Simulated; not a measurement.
Rock-salt HoN was calculated with PBEsol (plane waves, PAW).

Numerical settings: plane-wave cutoff 520 eV, 20×20×20 k mesh, Fermi–Dirac smearing 0.05 eV, spin-polarised with parallel moments, scalar-relativistic PAW data made under PBE.

Cell (measured lattice):

```
HoN
1.0
    0.00000     2.43250     2.43250
    2.43250     0.00000     2.43250
    2.43250     2.43250     0.00000
Ho N
1 1
Direct
  0.00000   0.00000   0.00000
  0.50000   0.50000   0.50000
```
Starting moments (μB, in the order of the record's atoms Ho N): 4.0 0.0.

Q: Estimate the magnetic moment (largest site, within a sphere) that the calculation returns.

A: 
magnetic moment (largest site, within a sphere): 3.85 μB

The run finds no gap.

Note: the magnetic order was assumed, not searched for or taken from measurement; the 4f shell is treated without U or exact exchange, so its levels and filling can be wrong; cell and atoms aren't relaxed at this level (pressure -5.3 GPa).

Moments are spin moments.

Spin–orbit coupling is not included.

It cost around 2.5 core-minutes (rough) of CPU time.

The program is an electronic-structure code.
